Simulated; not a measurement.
in.yaml

```yaml
crystal:
  periodic: [false, false, false]
  atoms:
    - {symbol: Si, position_ang: [0.000000, 0.000000, 0.000000]}
    - {symbol: S, position_ang: [0.000000, 0.000000, 1.930000]}
basis:
  gaussian: {orbitals: cc-pVDZ}
magnetization: {spin_polarized: false}
correlation: {method: ccsdtq, electrons: outside_noble_gas}
```

```sh
$ dft run in.yaml --threads 1 --pin off --events-out ev --progress --plain --max-ram 2393MiB
```

Output:

```
673 factors; integrals over basis functions are off by at most 1.8e-7 eV
mean field evaluation 1: about -18678.8954 eV, gradient 1.7e1 eV
mean field evaluation 2: about -18678.9001 eV, gradient 1.7e1 eV
mean field evaluation 4: about -18680.0838 eV, gradient 1.2e0 eV
mean field evaluation 8: about -18680.0937 eV, gradient 5.1e-4 eV
mean field evaluation 16: about -18680.0937 eV, gradient 3.8e-6 eV
mean field -18680.09368171 eV, -686.4807809806 hartree, gradient 3.8e-6 eV, S^2 0.000000; 0 other end points of the search recorded, 0 dependent functions left out
10 core orbitals not correlated: weight in the atoms' cores, before any rotation towards them, 1.000 or more for the frozen orbitals, at most 0.000 for the correlated occupied ones
reference -18680.09368171 eV, -686.4807809806 hartree; 5, 5 occupied and 21, 21 virtual orbitals, 673 factors
second order -5.53486439 eV of doubles, -0.00000000 eV of singles
cycle   1  -5.83870602 eV  change   -3.0e-1 eV  update   1.1e-1
cycle   2  -6.20734839 eV  change   -3.7e-1 eV  update   6.8e-2
cycle   3  -6.49246498 eV  change   -2.9e-1 eV  update   3.6e-2
cycle   4  -6.45872512 eV  change    3.4e-2 eV  update   1.1e-2
cycle   5  -6.47023254 eV  change   -1.2e-2 eV  update   6.4e-3
cycle   6  -6.47547914 eV  change   -5.2e-3 eV  update   3.6e-3
cycle   7  -6.47497877 eV  change    5.0e-4 eV  update   1.0e-3
cycle   8  -6.47440563 eV  change    5.7e-4 eV  update   3.4e-4
cycle   9  -6.47459009 eV  change   -1.8e-4 eV  update   1.5e-4
cycle  10  -6.47474501 eV  change   -1.5e-4 eV  update   6.2e-5
cycle  11  -6.47469200 eV  change    5.3e-5 eV  update   2.7e-5
cycle  12  -6.47471597 eV  change   -2.4e-5 eV  update   1.2e-5
cycle  13  -6.47471752 eV  change   -1.5e-6 eV  update   5.3e-6
cycle  14  -6.47471826 eV  change   -7.4e-7 eV  update   3.3e-6
cycle  15  -6.47471734 eV  change    9.2e-7 eV  update   1.1e-6
cycle  16  -6.47471700 eV  change    3.4e-7 eV  update   5.6e-7
Total energy: -18686.56839871 eV, -686.7187224415 hartree
```

Ran on 1 thread of Arm Neoverse V1, shared host: 46 s wall, 0.42 GiB peak host memory.
